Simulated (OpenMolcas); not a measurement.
# One shape, several levels: CH2BCl (SMILES B[C]Cl)

Wanted: a comparison of 4 runs (UHF/3-21G, UB3LYP/6-31G*, ROMP2/pcseg-1) of CH2BCl. 

Program for the calculation: OpenMolcas 26.06.

1 further run of the same task is left out (set aside as unsound or not needed).

## (1) Starting point

The species is CH2BCl (5 atoms), meant as a triplet with charge 0. SMILES: `B[C]Cl`. Geometry: relaxed at GFN2-xTB.

Bond lengths: B1–C2 1.474 Å, C2–Cl3 1.628 Å, B1–H4 1.177 Å, B1–H5 1.169 Å. Angles: B1–C2–Cl3 141.8°, C2–B1–H4 120.1°, C2–B1–H5 119.8°, H4–B1–H5 120.1°.

## (2) Energy and gradient at UHF/3-21G (run 1)

The input, geom.xyz:

```xyz
5

B      0.414180     0.139370    -0.472520
C     -0.487440     0.280880     0.684730
Cl    -1.470630    -0.583120     1.652980
H      0.575730    -0.915570    -0.969770
H      0.968160     1.078440    -0.895430
```

The input, job.input:

```
* CH2BCl Hartree-Fock

&gateway
 baslib=$CurrDir
 coord=geom.xyz
 basis=3-21G
 group=NoSym

&seward

&scf
 uhf
 spin=3
 thresholds=1e-10 1e-07 1e-07 1e-05
 prorbitals=1 1

&alaska
```

The basis set 3-21G is read from a file made from the Basis Set Exchange's data (not shown).

Command:

```
$ export MOLCAS_MEM=1860
$ pymolcas job.input > job.log
```

Standard output:

```text
--- Start Module: gateway ---
[...]
--- Stop Module: gateway /rc=_RC_ALL_IS_WELL_ ---
[...]
      Basis functions           35
[...]
--- Start Module: scf ---
[...]
       Convergence after  19 Iterations
[...]
::    Total SCF energy                               -520.5343824556
[...]
      Total spin, S                                     1.0050763176
[...]
      Total electronic charge=   30.000000
      Total            charge=   -0.000000
[...]
      Dipole Moment (debye):
      Origin of the operator (angstrom)=   -0.8527   -0.2554    0.9824
                   X=  3.2963E-01               Y=  5.0197E-02               Z= -3.9274E-01           Total=  5.1519E-01
      Quadrupole Moment (debye*angstrom):
[...]
--- Stop Module: scf /rc=_RC_ALL_IS_WELL_ ---
--- Start Module: alaska ---
[...]
 *              Molecular gradients               *
 **************************************************
  Irreducible representation: a
 ------------------------------------------------------------------------------------------
                              X                       Y                       Z
 ------------------------------------------------------------------------------------------
  B1               -1.12388967866499E-02    9.45746169845574E-03    1.66006399432939E-02
  C2               -3.24139897232003E-02   -5.51860627235046E-02    2.44018654485434E-02
  CL3               4.84193809153979E-02    4.70748161691095E-02   -4.64838401905556E-02
  H4               -1.04509319350243E-03    5.72225976664109E-03    2.93239024399949E-03
  H5               -3.72140121202946E-03   -7.06847491069773E-03    2.54894455470134E-03
 ------------------------------------------------------------------------------------------
--- Stop Module: alaska /rc=_RC_ALL_IS_WELL_ ---
[...]
```

Wall time 2.3 s (1 thread of Arm Neoverse V1, shared host); peak memory 0.37 GiB.

## (3) Energy and forces at UB3LYP/6-31G(d) (spherical functions) (run 2)

The input, test.input:

```
&GATEWAY
BasLib=$CurrDir
Coord
5
angstrom
B        0.414180       0.139370      -0.472520
C       -0.487440       0.280880       0.684730
Cl      -1.470630      -0.583120       1.652980
H        0.575730      -0.915570      -0.969770
H        0.968160       1.078440      -0.895430
Basis=6-31Gs
Group=NoSym
&SEWARD
GridInput
Grid=UltraFine
End of Grid
&SCF
UHF
Spin=3
KSDFT=B3LYP
Thresholds=1e-10 1e-07 1e-07 1e-05
PrOrbitals=1
&ALASKA
```

The basis set 6-31G* is read from a file made from the Basis Set Exchange's data (not shown).

Command:

```
$ export MOLCAS_MEM=1860
$ pymolcas test.input > test.log
```

Standard output:

```text
--- Start Module: gateway ---
[...]
--- Stop Module: gateway /rc=_RC_ALL_IS_WELL_ ---
[...]
      Basis functions           50
[...]
--- Start Module: scf ---
[...]
       Convergence after  18 Iterations
[...]
::    Total KS-DFT energy                            -524.2193145016
[...]
      Total spin, S                                     1.0017196882
[...]
      Total electronic charge=   30.000000
      Total            charge=   -0.000000
[...]
      Dipole Moment (debye):
      Origin of the operator (angstrom)=   -0.8527   -0.2554    0.9824
                   X= -4.9277E-01               Y= -3.8850E-01               Z=  4.9951E-01           Total=  8.0204E-01
      Quadrupole Moment (debye*angstrom):
[...]
--- Stop Module: scf /rc=_RC_ALL_IS_WELL_ ---
[...]
--- Start Module: alaska ---
[...]
 *              Molecular gradients               *
 **************************************************
  Irreducible representation: a
 ------------------------------------------------------------------------------------------
                              X                       Y                       Z
 ------------------------------------------------------------------------------------------
  B1               -3.87390055709513E-03    5.98044360863477E-03    6.46749244599576E-03
  C2               -2.34013988552606E-03   -2.01515434579438E-02   -2.74699738649686E-03
  CL3               1.35362736564133E-02    1.46095364522276E-02   -1.26418518340490E-02
  H4               -1.70416902138026E-03    1.01390422350156E-02    4.99433764642632E-03
  H5               -5.61806419241972E-03   -1.05774788379236E-02    3.92701912811955E-03
 ------------------------------------------------------------------------------------------
--- Stop Module: alaska /rc=_RC_ALL_IS_WELL_ ---
[...]
```

It took 19 s on 1 thread of Arm Neoverse V1, shared host; peak memory 0.38 GiB.

Run 3 isn't shown in full; the table further down has it.

## (4) The energy at ROMP2/pcseg-1 (run 4)

The input, input.xyz:

```xyz
5

B      0.414180     0.139370    -0.472520
C     -0.487440     0.280880     0.684730
Cl    -1.470630    -0.583120     1.652980
H      0.575730    -0.915570    -0.969770
H      0.968160     1.078440    -0.895430
```

The input, mol.inp:

```
* CH2BCl ROMP2

&gateway
 baslib=$CurrDir
 coord=input.xyz
 basis=pcseg-1
 group=NoSym

&seward

&scf
 uhf
 spin=3
 thresholds=1e-10 1e-07 1e-07 1e-05
 prorbitals=0

&rasscf
 fileorb=$Project.UnaOrb
 spin=3
 nactel=2 0 0
 inactive=14
 ras2=2
 outorbitals=Canonical
 orblisting=NoCore

&caspt2
 ipea=0.0
 frozen=7
```

The basis set pcseg-1 is read from a file made from the Basis Set Exchange's data (not shown).

Command:

```
$ export MOLCAS_MEM=1860
$ pymolcas mol.inp > mol.log
```

Standard output:

```text
--- Start Module: gateway ---
[...]
--- Stop Module: gateway /rc=_RC_ALL_IS_WELL_ ---
[...]
      Basis functions           56
[...]
       Convergence after  17 Iterations
[...]
::    Total SCF energy                               -523.0598514856
[...]
      Total spin, S                                     1.0059533837
[...]
--- Start Module: rasscf ---
[...]
      Number of active orbitals                  2
[...]
      Spin quantum number                      1.0
[...]
      Active orbitals                            2
[...]
      Number of CSFs                             1
[...]
      Number of root(s) required                 1
[...]
      Convergence after  8 iterations
[...]
      printout of CI-coefficients larger than  0.05 for root  1
      energy=    -523.053534
      conf/sym  11     Coeff  Weight
             1  uu   1.00000 1.00000
      Natural orbitals and occupation numbers for root  1
      sym 1:   1.000000   1.000000
      ************************************************************************************************************************
      *                                                    Final results                                                     *
[...]
::    RASSCF root number  1 Total energy:   -523.05353440
[...]
      Total electronic charge=   30.000000
      Total            charge=   -0.000000
[...]
      Dipole Moment (debye):
      Origin of the operator (angstrom)=   -0.8527   -0.2554    0.9824
                   X=  1.3261E-01               Y= -4.7101E-02               Z= -1.7712E-01           Total=  2.2622E-01
      Quadrupole Moment (debye*angstrom):
[...]
--- Stop Module: rasscf /rc=_RC_ALL_IS_WELL_ ---
[...]
      E2 (Variational):          -0.3149580020
      Total energy:            -523.3684923972
[...]
      Reference weight:           0.88611
[...]
::    CASPT2 Root  1     Total energy:   -523.36849240
[...]
```

Run time: 4.5 s. Hardware: 1 thread of Arm Neoverse V1, shared host; peak memory 0.39 GiB.

## (5) All runs side by side

```
run                                level  integration grid  Cartesian functions  energy (Eh)  dipole moment (D)  HOMO energy (eV)  LUMO energy (eV)  wall time
  1                            UHF/3-21G                 –                   no  -520.534382               0.52            -10.61              0.65      2.3 s
  2  UB3LYP/6-31G* (spherical functions)         UltraFine                   no  -524.219315               0.80             -6.32             -3.66       19 s
  3  UB3LYP/6-31G* (Cartesian functions)         UltraFine                  yes  -524.224043               0.80             -6.32             -3.65       20 s
  4                        ROMP2/pcseg-1                 –                   no  -523.368492                  –                 –                 –      4.5 s
```

## (6) What came out

| quantity | value |
| --- | --- |
| run 4: total energy | -523.36849 Eh |

What this shows: Over runs 1, 2, 3 the dipole moment (its size) runs from 0.52 D (UHF/3-21G) to 0.80 D (UB3LYP/6-31G*). The two ends differ in method and basis. The two dipoles point in opposite directions. All runs together took 46 s, the longest 20 s.
